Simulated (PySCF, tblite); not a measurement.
# C11H13+: Lewis adducts, part 2 of 4

tblite 0.8.0 and PySCF 2.14.0. Atoms count from 0. Earlier steps stand in the parts before.

## 8. Single point (C11H13+): wB97X-D3(BJ)/ma-def2-SVP

Geometry: PBE0-D3(BJ)/def2-SVP.

The job: settings as JSON, then the geometry in Å.

```
{"job": {"kind": "sp", "xc": "wB97X", "basis": "ma-def2-SVP", "d3": "d3bj", "grid": 2}, "charge": 1, "multiplicity": 1}
C      0.043669     2.340018    -0.182721
C      0.662166     0.983655    -0.055986
C      2.043567     0.912242    -0.280755
C      2.938335    -0.159744    -0.273947
C      2.682695    -1.504185    -0.033255
C      1.447373    -2.072960     0.270665
C      0.207540    -1.453842     0.406170
C     -0.194054    -0.114891     0.270026
C     -1.626097     0.200344     0.470355
C     -2.597825     0.046998    -0.698869
C     -2.735592    -0.805095     0.513962
H     -0.343774     2.688443     0.789071
H      0.763735     3.083162    -0.543971
H     -0.816134     2.313268    -0.869299
H      2.507740     1.875013    -0.514064
H      3.978217     0.100506    -0.492618
H      3.537752    -2.184219    -0.081186
H      1.448660    -3.153691     0.441335
H     -0.599018    -2.135612     0.684532
H     -1.791636     1.105445     1.061096
H     -3.303162     0.863427    -0.871352
H     -2.211698    -0.422991    -1.607479
H     -2.518686    -1.870954     0.411734
H     -3.549568    -0.589530     1.209945
```

The log of the run:

```text
coarse grid: 20008 points
cycle   1  E = -426.5194824580  dE =  2.644e+00  |g| = 3.715e-01  |ddm| = 1.550e+01
cycle   2  E = -426.5605337504  dE = -4.105e-02  |g| = 2.111e-01  |ddm| = 6.161e+00
cycle   3  E = -426.5713314009  dE = -1.080e-02  |g| = 7.822e-02  |ddm| = 1.878e+00
cycle   4  E = -426.5728790777  dE = -1.548e-03  |g| = 2.973e-02  |ddm| = 5.212e-01
cycle   5  E = -426.5731285091  dE = -2.494e-04  |g| = 3.869e-03  |ddm| = 1.275e-01
cycle   6  E = -426.5731338818  dE = -5.373e-06  |g| = 1.436e-03  |ddm| = 2.912e-02
final grid: 193128 points
cycle   7  E = -426.6230093064  dE = -3.020e-05  |g| = 3.130e-03  |ddm| = 2.641e-01
cycle   8  E = -426.6230109479  dE = -1.642e-06  |g| = 2.197e-03  |ddm| = 5.012e-02
cycle   9  E = -426.6230121425  dE = -1.195e-06  |g| = 2.756e-04  |ddm| = 7.576e-03
cycle  10  E = -426.6230121645  dE = -2.192e-08  |g| = 1.906e-04  |ddm| = 3.817e-03
cycle  11  E = -426.6230121760  dE = -1.157e-08  |g| = 4.196e-05  |ddm| = 1.295e-03
cycle  12  E = -426.6230121770  dE = -9.532e-10  |g| = 1.747e-05  |ddm| = 3.580e-04
converged SCF energy = -426.6230121770
```

It took 16 s on 1 thread of AMD EPYC 9R45, shared host; peak memory 1.3 GiB.

## 9. Optimising the geometry with GFN2-xTB

This step treats C₁₁H₁₄, `CC1=CC=CC=C[C@H]1C1CC1`.

The job: settings as JSON, then the geometry in Å.

```
{"job": {"kind": "relax", "xc": "GFN2-xTB", "basis": "xTB"}, "charge": 0, "multiplicity": 1}
C      0.059900     2.333900    -0.188000
C      0.651400     0.992300    -0.079000
C      2.061000     0.904600    -0.277600
C      2.935800    -0.145100    -0.294500
C      2.679500    -1.508000    -0.021900
C      1.436400    -2.074700     0.261900
C      0.208000    -1.448000     0.395200
C     -0.182600    -0.105900     0.275100
C     -1.617100     0.193500     0.469100
C     -2.607200     0.044300    -0.693600
C     -2.742500    -0.809100     0.507100
H     -0.352200     2.681700     0.788900
H      0.752600     3.085500    -0.527400
H     -0.808700     2.311300    -0.878200
H      2.500300     1.891900    -0.513600
H      3.971800     0.102400    -0.471600
H      3.539000    -2.178000    -0.078200
H      1.445100    -3.165100     0.437800
H     -0.601100    -2.129700     0.692900
H     -1.782300     1.108300     1.069900
H     -3.310700     0.876000    -0.866200
H     -2.214700    -0.418100    -1.608200
H     -2.507400    -1.855800     0.433600
H     -3.563500    -0.604000     1.204900
H     -0.045400    -0.336700    -0.794900
```

The log of the run:

```text
step      E/eV     max force
  0    -829.68077    7.552
  1    -830.65707    5.824
  2    -831.35455    2.442
  3    -831.64763    2.197
  4    -831.92587    1.468
  5    -832.00564    0.854
  6    -832.09171    0.639
  7    -832.15092    0.819
  8    -832.21725    0.606
  9    -832.25464    0.475
 10    -832.28988    0.463
 11    -832.33297    0.645
 12    -832.38317    0.608
 13    -832.43019    0.485
 14    -832.47518    0.459
 15    -832.52032    0.631
 16    -832.56115    0.603
 17    -832.59304    0.372
 18    -832.61225    0.267
 19    -832.62481    0.267
 20    -832.63851    0.293
 21    -832.65281    0.226
 22    -832.66412    0.239
 23    -832.67148    0.214
 24    -832.67700    0.169
 25    -832.68253    0.174
 26    -832.68893    0.224
 27    -832.69521    0.173
 28    -832.70033    0.149
 29    -832.70468    0.143
 30    -832.70996    0.170
 31    -832.71693    0.210
 32    -832.72454    0.257
 33    -832.73153    0.231
 34    -832.73837    0.253
 35    -832.74701    0.253
 36    -832.75865    0.259
 37    -832.77258    0.318
 38    -832.78674    0.332
 39    -832.80151    0.302
 40    -832.81809    0.335
 41    -832.83836    0.341
 42    -832.85144    0.546
 43    -832.87798    0.357
 44    -832.89556    0.275
 45    -832.91432    0.248
 46    -832.92217    0.208
 47    -832.93405    0.235
 48    -832.94035    0.241
 49    -832.94628    0.254
 50    -832.95276    0.211
 51    -832.96112    0.290
 52    -832.96999    0.199
 53    -832.97881    0.207
 54    -832.98672    0.194
 55    -832.99354    0.195
 56    -833.00049    0.196
 57    -833.00648    0.249
 58    -833.01284    0.212
 59    -833.01957    0.159
 60    -833.02563    0.185
 61    -833.03351    0.191
 62    -833.04118    0.189
 63    -833.04692    0.154
 64    -833.05122    0.154
 65    -833.05522    0.138
 66    -833.05840    0.195
 67    -833.06174    0.108
 68    -833.06459    0.116
 69    -833.06803    0.121
 70    -833.07169    0.116
 71    -833.07483    0.099
 72    -833.07649    0.092
 73    -833.07764    0.083
 74    -833.07892    0.069
 75    -833.08053    0.099
 76    -833.08201    0.077
 77    -833.08323    0.064
 78    -833.08434    0.077
 79    -833.08557    0.080
 80    -833.08687    0.085
 81    -833.08807    0.059
 82    -833.08906    0.066
 83    -833.08996    0.060
 84    -833.09077    0.060
 85    -833.09143    0.050
 86    -833.09195    0.041
 87    -833.09241    0.045
 88    -833.09286    0.052
 89    -833.09325    0.052
 90    -833.09355    0.035
 91    -833.09377    0.027
 92    -833.09394    0.026
 93    -833.09412    0.029
 94    -833.09434    0.038
 95    -833.09460    0.046
 96    -833.09490    0.038
 97    -833.09518    0.035
 98    -833.09546    0.045
 99    -833.09577    0.044
100    -833.09616    0.039
101    -833.09657    0.044
102    -833.09697    0.037
103    -833.09734    0.048
104    -833.09772    0.047
105    -833.09811    0.042
106    -833.09847    0.038
107    -833.09879    0.042
108    -833.09911    0.049
109    -833.09944    0.037
110    -833.09974    0.032
111    -833.09998    0.024
112    -833.10019    0.032
113    -833.10041    0.026
114    -833.10059    0.029
115    -833.10072    0.023
116    -833.10079    0.015
117    -833.10085    0.016
118    -833.10090    0.014
119    -833.10096    0.016
120    -833.10101    0.016
121    -833.10106    0.018
122    -833.10111    0.014
123    -833.10114    0.014
124    -833.10118    0.014
125    -833.10122    0.014
126    -833.10127    0.016
127    -833.10133    0.015
128    -833.10138    0.016
129    -833.10143    0.017
130    -833.10147    0.020
131    -833.10151    0.016
132    -833.10154    0.012
133    -833.10156    0.013
134    -833.10158    0.010
```

Relaxation path: (not every step is listed)

```
step  energy from step 0 (eV)  largest force (eV/Å)
   0                   0.0000                7.5525
   1                  -0.9763                5.8240
   2                  -1.6738                2.4416
   3                  -1.9669                2.1970
   4                  -2.2451                1.4679
   5                  -2.3249                0.8538
   6                  -2.4109                0.6391
   7                  -2.4701                0.8193
   8                  -2.5365                0.6057
  20                  -2.9577                0.2927
  32                  -3.0438                0.2573
  44                  -3.2148                0.2754
  56                  -3.3197                0.1956
  68                  -3.3838                0.1157
  80                  -3.4061                0.0852
  92                  -3.4132                0.0263
 104                  -3.4169                0.0475
 116                  -3.4200                0.0151
 128                  -3.4206                0.0158
 129                  -3.4207                0.0166
 130                  -3.4207                0.0197
 131                  -3.4207                0.0164
 132                  -3.4208                0.0118
 133                  -3.4208                0.0127
 134                  -3.4208                0.0097
```

Distances of close pairs at the start and the end, largest changes first:

```
 bond  before (Å)  after (Å)  change (Å)
C6–C7       1.403      1.499      +0.096
C1–C7       1.424      1.510      +0.086
C1–C2       1.426      1.344      -0.082
C2–C3       1.367      1.434      +0.067
C3–C4       1.413      1.352      -0.061
C5–C6       1.385      1.338      -0.047
C4–C5       1.395      1.434      +0.039
C8–C9       1.534      1.499      -0.035
```

The next job starts from the end point, and lists it.

## 10. Harmonic vibrations with GFN2-xTB

The job: settings as JSON, then the geometry in Å.

```
{"job": {"kind": "ir", "xc": "GFN2-xTB", "basis": "xTB"}, "charge": 0, "multiplicity": 1}
C      0.094807     2.274078     0.300390
C      0.654566     0.953542    -0.119374
C      1.890049     0.827692    -0.632877
C      2.561765    -0.410923    -0.898418
C      2.440275    -1.532732    -0.153445
C      1.607833    -1.639233     1.009305
C      0.436869    -1.007508     1.154600
C     -0.204329    -0.281650     0.010701
C     -1.672887    -0.020188     0.239318
C     -2.562529     0.291196    -0.926307
C     -2.674648    -1.031322    -0.230889
H     -0.166891     2.253548     1.357818
H      0.821045     3.067978     0.143820
H     -0.809106     2.504167    -0.262484
H      2.460806     1.722743    -0.848787
H      3.324683    -0.385121    -1.667002
H      3.107513    -2.362362    -0.350638
H      1.990440    -2.250486     1.816573
H     -0.090334    -1.018983     2.098200
H     -1.895796     0.481443     1.173468
H     -3.358032     1.009439    -0.794435
H     -2.118965     0.311551    -1.910492
H     -2.308357    -1.907934    -0.743465
H     -3.545882    -1.219889     0.378002
H     -0.077569    -0.881408    -0.899944
```

The log of the run:

```text
mode    cm-1     km/mol
  1      64.6      0.03
  2      88.8      0.15
  3     143.4      0.59
  4     161.6      0.22
  5     178.1      0.26
  6     243.9      0.14
  7     295.6      0.18
  8     319.2      2.74
  9     365.3      0.95
 10     375.5      1.72
 11     401.3      0.60
 12     470.6      1.52
 13     483.5      4.40
 14     558.8      0.86
 15     623.0      4.25
 16     740.3     24.08
 17     784.5      2.57
 18     804.4      4.40
 19     810.3      1.83
 20     848.0      2.87
 21     856.6      0.41
 22     875.3      2.68
 23     895.2      0.61
 24     920.9      0.64
 25     937.0      1.23
 26     985.2      3.29
 27     997.2      1.89
 28    1005.2      1.17
 29    1024.7      6.92
 30    1031.4      7.70
 31    1072.8      0.19
 32    1076.3      0.90
 33    1083.7      0.66
 34    1111.9      1.88
 35    1114.6      2.97
 36    1158.4      0.05
 37    1161.6      0.15
 38    1202.8      9.86
 39    1208.8      1.82
 40    1233.3      5.85
 41    1247.2      2.71
 42    1257.8      0.64
 43    1274.7      1.33
 44    1306.5      3.42
 45    1344.0      2.81
 46    1398.5      6.50
 47    1404.3      2.38
 48    1410.2      2.75
 49    1443.1      0.03
 50    1477.8      4.04
 51    1484.6      8.10
 52    1495.2      0.54
 53    1566.0     11.54
 54    1650.5      2.56
 55    1656.6      8.90
 56    2892.3     24.45
 57    3001.2     19.50
 58    3014.9     20.29
 59    3035.5      2.18
 60    3039.3     19.65
 61    3040.2     18.45
 62    3043.3     50.80
 63    3046.5     55.92
 64    3056.2    111.64
 65    3068.1     56.59
 66    3084.2     22.46
 67    3087.7     11.25
 68    3089.4     27.92
 69    3106.7     76.86
ZPE 560.667  H(298)-E 590.889  G(298)-E 468.348 kJ/mol  S 411.01 J/(mol K)
```

Which atoms move in the most intense modes:

```
cm⁻¹  km/mol                                   atoms
 740    24.1  H18 20 %, H17 19 %, H16 19 %, H15 10 %
2892    24.4                                H24 93 %
3043    50.8  H12 33 %, H14 26 %, H16 17 %, H17 14 %
3046    55.9            H17 51 %, H14 16 %, H15 14 %
3056   111.6                      H16 45 %, H15 25 %
3068    56.6                      H18 72 %, H17 16 %
3089    27.9            H22 60 %, H21 20 %, H23 15 %
3107    76.9  H22 27 %, H23 23 %, H21 23 %, H20 15 %
```

## 11. Relaxing the molecule at PBE0-D3(BJ)/def2-SVP

This step treats C11H14, `CC1=CC=CC=C[C@H]1C1CC1`.

Settings changed since step 10:

```diff
@@ -1,2 +1,2 @@
-{"job": {"kind": "ir", "xc": "GFN2-xTB", "basis": "xTB"}, "charge": 0, "multiplicity": 1}
+{"job": {"xc": "PBE0", "basis": "def2-SVP", "d3": "d3bj", "grid": 1, "kind": "geom"}, "charge": 0, "multiplicity": 1}
 C      0.094807     2.274078     0.300390
```

The log of the run:

```text
step   0  E = -426.73081168  max force = 0.013283
step   1  E = -426.73391699  max force = 0.002148
step   2  E = -426.73396558  max force = 0.000218
step   3  E = -426.73396508  max force = 0.000158
optimisation converged
```

It took 55 s on 1 thread of AMD EPYC 9R45, shared host; peak memory 1.2 GiB.

Along the way:

```
step  energy from step 0 (eV)  largest force component (eV/Å)
   0                   0.0000                          0.6830
   1                  -0.0845                          0.1105
   2                  -0.0858                          0.0112
   3                  -0.0858                          0.0081
```

Distances of close pairs at the start and the end, largest changes first:

```
   bond  before (Å)  after (Å)  change (Å)
  C3–C4       1.352      1.368      +0.016
  C1–C2       1.344      1.359      +0.015
 C6–H18       1.081      1.095      +0.014
C10–H22       1.080      1.094      +0.014
 C9–H21       1.080      1.094      +0.014
  C5–C6       1.338      1.352      +0.014
C10–H23       1.080      1.093      +0.013
 C9–H20       1.080      1.093      +0.013
```

The next job starts from the end point, and lists it.

```
                         at the end point                value
  point group (found at 0.08 Å tolerance)                   C1
rotational constants (GHz, main isotopes)  1.745, 0.885, 0.700
                        dipole moment (D)                 0.84
```

## 12. Single point (C11H14): wB97X-D3(BJ)/ma-def2-SVP

Geometry: PBE0-D3(BJ)/def2-SVP.

The job: settings as JSON, then the geometry in Å.

```
{"job": {"kind": "sp", "xc": "wB97X", "basis": "ma-def2-SVP", "d3": "d3bj", "grid": 2}, "charge": 0, "multiplicity": 1}
C      0.102352     2.318263     0.274976
C      0.651130     0.983803    -0.118146
C      1.894119     0.844230    -0.648325
C      2.574858    -0.400203    -0.893152
C      2.444067    -1.546661    -0.158891
C      1.589709    -1.694269     0.990774
C      0.418662    -1.039441     1.156936
C     -0.204501    -0.255945     0.038838
C     -1.676389    -0.003083     0.248590
C     -2.566238     0.260794    -0.928704
C     -2.666204    -1.041034    -0.187867
H     -0.161377     2.337678     1.345093
H      0.833505     3.118836     0.097252
H     -0.821454     2.551921    -0.278565
H      2.453261     1.755304    -0.890438
H      3.374266    -0.379064    -1.641813
H      3.144899    -2.361228    -0.369326
H      1.940842    -2.357491     1.788664
H     -0.113650    -1.097755     2.112507
H     -1.923023     0.533827     1.171518
H     -3.376667     0.985781    -0.817837
H     -2.105053     0.252130    -1.920559
H     -2.273245    -1.939232    -0.672656
H     -3.545828    -1.217398     0.436135
H     -0.080362    -0.849002    -0.888127
```

The log of the run:

```text
coarse grid: 20632 points
cycle   1  E = -427.3798639300  dE =  2.283e+00  |g| = 3.009e-01  |ddm| = 1.343e+01
cycle   2  E = -427.4110135655  dE = -3.115e-02  |g| = 1.374e-01  |ddm| = 2.192e+00
cycle   3  E = -427.4145781257  dE = -3.565e-03  |g| = 8.350e-02  |ddm| = 8.754e-01
cycle   4  E = -427.4164310164  dE = -1.853e-03  |g| = 2.015e-02  |ddm| = 3.970e-01
cycle   5  E = -427.4165566105  dE = -1.256e-04  |g| = 3.968e-03  |ddm| = 1.299e-01
cycle   6  E = -427.4165738307  dE = -1.722e-05  |g| = 1.743e-03  |ddm| = 6.160e-02
cycle   7  E = -427.4165779534  dE = -4.123e-06  |g| = 8.928e-04  |ddm| = 2.695e-02
final grid: 198496 points
cycle   8  E = -427.4678501672  dE = -3.334e-05  |g| = 2.801e-03  |ddm| = 1.736e-01
cycle   9  E = -427.4678518162  dE = -1.649e-06  |g| = 1.846e-03  |ddm| = 4.735e-02
cycle  10  E = -427.4678526915  dE = -8.754e-07  |g| = 2.642e-04  |ddm| = 7.564e-03
cycle  11  E = -427.4678527324  dE = -4.086e-08  |g| = 1.659e-04  |ddm| = 4.906e-03
cycle  12  E = -427.4678527438  dE = -1.138e-08  |g| = 4.810e-05  |ddm| = 1.295e-03
cycle  13  E = -427.4678527476  dE = -3.773e-09  |g| = 2.676e-05  |ddm| = 9.287e-04
converged SCF energy = -427.4678527476
```

Run time: 17 s. Hardware: 1 thread of AMD EPYC 9R45, shared host; peak memory 1.4 GiB.

[end of part 2 of 4]
